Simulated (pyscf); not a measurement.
GeH₄ (SMILES [GeH4]) + NH₃ (SMILES N) → GeH₄ (SMILES [GeH4]) + NH₃ (SMILES N) (four-centre exchange; singlet surface; Ge–H, H–N broken, Ge–H, H–N formed). Optimised with ωB97X-D3(BJ)/def2-SVP in PySCF. Correlated levels are frozen-core, on RHF or UHF. ΔMP2 is the change of the MP2 total energy from the triple- to the quadruple-zeta basis. Energies in kcal/mol from the separated reactants.

```
level                             barrier  reaction energy
--------------------------------  -------  ---------------
ωB97X-D3(BJ)/def2-TZVP                ___              0.0
PBE/def2-TZVP                        39.8              0.0
B3LYP-D3(BJ)/def2-TZVP               44.2              0.0
PBE0-D3(BJ)/def2-TZVP                42.6              0.0
HF/def2-TZVP                         58.4              0.0
CCSD/def2-TZVPP                      51.1              0.0
CCSD(T)/def2-TZVPP + ΔMP2(QZVPP)      ___              0.0
```

Task: Some entries are withheld; supply them.

Result: 
- ωB97X-D3(BJ)/def2-TZVP, barrier: 48.9
- CCSD(T)/def2-TZVPP + ΔMP2(QZVPP), barrier: 48.6

This is the saddle that the search found; another between the same sides may lie lower. The CCSD(T) − MP2 part came from the unnamed code, without density fitting, on the same reference. The frozen core leaves the outer d or s,p core shells of the metals and heavy elements correlated in the MP2 and CC values, and def2-TZVPP describes them poorly, which can shift differences by a few kcal/mol. Elements up to Kr have no core potential and no relativistic terms here.
